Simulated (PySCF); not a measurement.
**Relatives of 3-butenenitrile: ionisation energy (adiabatic, 0 K with zero-point energy, eV)**

These are calculated values, ωB97X-D3(BJ)/ma-def2-TZVP in PySCF (grid level 2) at geometries from PBE0-D3(BJ)/def2-SVP. The prefix ma- adds one diffuse s and one diffuse p function on all atoms but H. Zero-point energies come from unscaled PBE0-D3(BJ)/def2-SVP harmonic frequencies.

Starting point: `C=CCC#N` (C4H5N), 10.34.

```tsv
molecule	value	change
1-butene, C=CCC (C4H8)	9.37	-0.97
allyl alcohol, C=CCO (C3H6O)	9.70	-0.63
allyl fluoride, C=CCF (C3H5F)	9.86	-0.48
propanenitrile, CCC#N (C3H5N)	11.63	1.29
```

Gas phase, one low conformer a species, no spin-orbit coupling; the best conformer of a species may have been missed, which can turn small differences round.

How does the value change on going from the starting point to acrylonitrile, `C=CC#N` (C3H3N)?

It rises by 0.35 to 10.68.

Differences come from unrounded values, so a last digit can differ from that of the printed terms.

Time and hardware: 6 timed runs behind this (inputs of 7 to 12 atoms) took 4.4 to 8.2 min of wall time each (median 6.6 min), on one thread of various Arm Neoverse and Intel Xeon processors. The hosts were shared, so the times are rough.
